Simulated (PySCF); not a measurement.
Telling isomers of C$_{3}$H$_{3}$F$_{3}$ apart by NMR

PySCF 2.14 calculation with couplings computed with B3LYP/pcJ-1, NMR shieldings at PBE0/pcSseg-1/GIAO and geometry: PBE0-D3(BJ)/def2-SVP; one conformer, non-relativistic Hamiltonian, in vacuum, fast rotation and ring inversion assumed for equivalent nuclei.

Referencing at the same level of theory: $^{1}$H (σref 31.27) and $^{13}$C (σref 184.41) against TMS. Multiplet labels drop J under 1 Hz and among equivalent protons, and merge close values. Unscaled 3J(H,H) run several per cent high. Vicinal couplings that depend on rotamer populations or ring flexing (ring, CH–CH, X–H and H–F types) are those of the one conformer. One-bond C–F couplings are unscaled and too large by tens of Hz. Shifts are as computed. Against solution values, carbons near 30 ppm lie about +2 ppm off and those near 130 ppm about +5 ppm. Of 1211 compounds with measured shifts, 218 miss one by over three times the rms of a fit or turn the order of signals round; such compounds aren't used in these exercises.

(1) Tabulate the signals of `F/C=C/C(F)F`, `C=C(F)C(F)F` and their relative energies.

(2) What is the quickest way to tell F/C=C/C(F)F from C=C(F)C(F)F?

## Answers

(1) 
```json
{"SMILES": "F/C=C/C(F)F", "carbon types": "3×CH", "δC": "164.3, 115.0, 112.5", "δH": "7.16 (m, 1H), 6.30 (tdt, 1H), 5.50 (qdd, 1H)", "E rel. (kcal/mol)": "0.0"}
{"SMILES": "C=C(F)C(F)F", "carbon types": "1×C 1×CH 1×CH2", "δC": "171.9, 114.2, 101.5", "δH": "5.87 (tdd, 1H), 5.36 (ddt, 1H), 5.31 (m, 1H)", "E rel. (kcal/mol)": "2.2"}
```

Energies are electronic energies at PBE0/pcSseg-1 on these geometries, without zero-point or thermal terms, each for the one conformer computed, which needn't be the lowest.

(2) Both give the same number of carbon signals, but DEPT or the intensities differ. The first has an alkene CH at 164.3 ppm, the second a fully substituted alkene carbon (C) at 171.9 ppm. In the proton spectra the most deshielded non-exchanging signals are 7.16 (m, 1H) and 5.87 (tdd, J = 60.6, 8.7, 2.3 Hz, 1H).

Wall time of the runs with 9 atoms in the input: PBE0/pcSseg-1 NMR shielding (2 runs), 7.7 to 11 s each; B3LYP/pcJ-1 indirect spin-spin coupling (2 runs), 34 s each. They ran on one thread of Arm Neoverse V1. This isn't a like-for-like benchmark. The hosts were shared with other jobs.
